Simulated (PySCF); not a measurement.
# RPA@BLYP/6-31G(d) (spherical functions, max memory mb 1860) run of O3 (ozone)

What is the vertical singlet–triplet gap of O3 (ozone) at RPA@BLYP/6-31G* (spherical functions, max memory mb 1860)? Input form: a Python script.

The results are computed with PySCF 2.14.0.

### Step 1. The molecule

O3: 3 atoms, total charge 0, spin state singlet. As SMILES, `O=[O+][O-]`. The coordinates come from a PBE0-D4/def2-TZVP relaxation.

Bond lengths: O1–O2 1.238 Å, O2–O3 1.238 Å. Angles: O1–O2–O3 118.4°.

### Step 2. A single-point energy at RPA@BLYP/6-31G(d) (spherical functions, max memory mb 1860)

File input.py:

```python
from pyscf import gto, dft
from pyscf.gw.rpa import RPA

mol = gto.Mole()
mol.atom = [
    ('O', (0.848700, -0.535900, 0.409500)),
    ('O', (-0.228900, -0.317600, -0.159400)),
    ('O', (-0.619800, 0.853500, -0.250100)),
]
mol.max_memory = 1860
mol.verbose = 3
mol.spin = 0
mol.basis = '6-31g*'
mol.build()

mf = dft.RKS(mol, xc='blyp')
mf.grids.level = 1
mf.conv_tol = 1e-10
mf.kernel()
if not mf.converged:
    mf = mf.newton().run(mf.mo_coeff, mf.mo_occ)

rpa = RPA(mf, frozen=3)
rpa.kernel()
e_exx = mf.to_hf().energy_tot(mf.make_rdm1())
energy = e_exx + rpa.e_corr
print('E = %.10f Eh' % energy)
```

Started as:

```console
$ OMP_NUM_THREADS=1 python input.py
```

What it wrote:

```text
converged SCF energy = -225.405655837824
E(RPA) = -225.055580676546  E_corr = -0.835259175083323  E_hf = -224.220321501463
E = -225.0531421674 Eh
```

Wall time 1.9 s (1 thread of AMD EPYC 7R43 (Zen 3), shared host); peak memory 0.14 GiB.

### Step 3. The triplet at the same level

File input.py:

```python
from pyscf import gto, dft
from pyscf.gw.urpa import URPA

mol = gto.M(
    atom='''
O      0.848700    -0.535900     0.409500
O     -0.228900    -0.317600    -0.159400
O     -0.619800     0.853500    -0.250100
''',
    basis='6-31g*',
    verbose=3,
    spin=2,
    max_memory=1860,
    charge=0,
)

calc0 = dft.UKS(mol, xc='blyp')
calc0.grids.level = 1
calc0.conv_tol = 1e-10
calc0.kernel()
if not calc0.converged:
    calc0 = calc0.newton().run(calc0.mo_coeff, calc0.mo_occ)

rpa = URPA(calc0, frozen=3)
rpa.kernel()
e_exx = calc0.to_hf().energy_tot(calc0.make_rdm1())
energy = e_exx + rpa.e_corr
print('Final energy', energy)
```

Started as:

```console
$ OMP_NUM_THREADS=1 python input.py
```

What it wrote:

```text
WARN: HOMO -0.207207133548694 >= LUMO -0.313027494284486

WARN: HOMO -0.184758956003581 >= LUMO -0.200078008376573

WARN: HOMO -0.187698683617539 >= LUMO -0.232221539214431

WARN: HOMO -0.207661596832488 >= LUMO -0.247917105885993

WARN: HOMO -0.202704165843366 >= LUMO -0.240706341265946

WARN: HOMO -0.200707491697151 >= LUMO -0.240411405510587

WARN: HOMO -0.202020574512054 >= LUMO -0.24133244052745

WARN: HOMO -0.201554781577224 >= LUMO -0.240816750558352

WARN: HOMO -0.201593511310298 >= LUMO -0.24082759852477

WARN: HOMO -0.201588856477116 >= LUMO -0.24082210934455

WARN: HOMO -0.201588976032989 >= LUMO -0.240823043480495

WARN: HOMO -0.201588963834058 >= LUMO -0.240821862177876

WARN: HOMO -0.201589172790445 >= LUMO -0.240822335480668

WARN: HOMO -0.201589123673032 >= LUMO -0.240822269742009

WARN: HOMO -0.201589139192833 >= LUMO -0.240822275328373

converged SCF energy = -225.351275594938  <S^2> = 2.0037929  2S+1 = 3.0025275
E(URPA) = -224.999584463361  E_corr = -0.801407890946939  E_hf = -224.198176572414
Final energy -224.99724277590536
```

Wall time 2.5 s (1 thread of AMD EPYC 7R43 (Zen 3), shared host); peak memory 0.14 GiB.

### Step 4. What came out

At RPA@BLYP/6-31G* (spherical functions, max memory mb 1860), 3 core orbitals frozen:

| quantity | value |
| --- | --- |
| singlet: total energy | -225.05314 Eh |
| singlet: dipole moment (BLYP Kohn–Sham density) | 0.60 D |
| singlet: HOMO energy (BLYP Kohn–Sham orbitals) | -7.10 eV |
| singlet: LUMO energy (BLYP Kohn–Sham orbitals) | -5.21 eV |
| singlet: HOMO–LUMO gap (BLYP Kohn–Sham orbitals) | 1.89 eV |
| singlet: RPA correlation energy (valence) | -835.3 mEh |
| triplet: total energy | -224.99724 Eh |
| triplet: dipole moment (BLYP Kohn–Sham density) | 0.48 D |
| triplet: HOMO energy (BLYP Kohn–Sham orbitals) (highest over α and β) | -5.49 eV |
| triplet: RPA correlation energy (valence) | -801.4 mEh |
| triplet: ⟨S²⟩ | 2.004 |
| vertical energy of the triplet above the singlet | 1.521 eV |

What this shows: At this shape the triplet lies 1.52 eV (35 kcal/mol) above the singlet. Mulliken charges (singlet) of the mean-field density run from -0.12 on O1 to +0.23 on O2; they depend strongly on the basis. Mulliken charges (triplet) of the mean-field density run from -0.10 on O3 to +0.19 on O2; they depend strongly on the basis.
